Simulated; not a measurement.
Ideal-gas functions of `[CH3][AlH][OH]` at 500 K and 1 bar, from a frequency run at PBE0-D4/def2-TZVP.

Molar mass 60.03 g/mol, point group Cs (symmetry number 1), electronic degeneracy 1, moments of inertia 20.33, 86.858, 104.09 u Å². Harmonic wavenumbers (cm⁻¹, unscaled): 46, 199, 358, 462, 544, 621, 677, 699, 737, 873, 1220, 1440, 1442, 1908, 3039, 3110, 3136, 3958.

Use S(trans) = R[1.5 ln M + 2.5 ln T − 1.1517]; rotational temperatures θ = 24.2544 K / I; S(rot) = R[ln(√π/σ · √(T³/θAθBθC)) + 1.5]; for each mode x = 1.438777 ν̃/T, S = R[x/(eˣ − 1) − ln(1 − e⁻ˣ)] and H = RT x/(eˣ − 1); 1 cm⁻¹ = 0.0119627 kJ/mol; R = 8.31446 J/(mol·K).

**Question.** By hand: the entropy, in J/(mol·K).

**Answer.** Translation 170.7. Rotation: θ = 1.193, 0.2792, 0.233 K, giving 105.4. Vibration, mode by mode: 25.13, 13.06, 8.43, 6.53, 5.39, 4.51, 3.97, 3.78, 3.47, 2.55, 1.15, 0.69, 0.69, 0.22, 0.01, 0.01, 0.01, 0.00, in all 79.6. Electronic 0.0. Sum 355.7 J/(mol·K).

**Question.** By hand: H − E and G − E in kJ/mol, counted from the electronic energy.

**Answer.** Zero-point energy ½ × 24469 × 0.0119627 = 146.4; thermal vibration 20.4; translation, rotation and pV give 4 RT = 16.6. H − E = 183.4 kJ/mol, and G − E = 183.4 − 500 × 355.7/1000 = 5.6 kJ/mol.

Vibration gives 22 % of the entropy, 25.1 J/(mol·K) of it from the mode under 150 cm⁻¹: soft modes count most, and the harmonic formula is weakest for them. The sum counts one conformer and one mirror image; others add a mixing term.

Wall-clock times of runs on this molecule (8 atoms): PBE0-D4/def2-TZVP relaxation, 19 s; PBE0-D4/def2-TZVP vibrational analysis, 98 s. They ran on 2 threads (processor not recorded). The program was a development build.
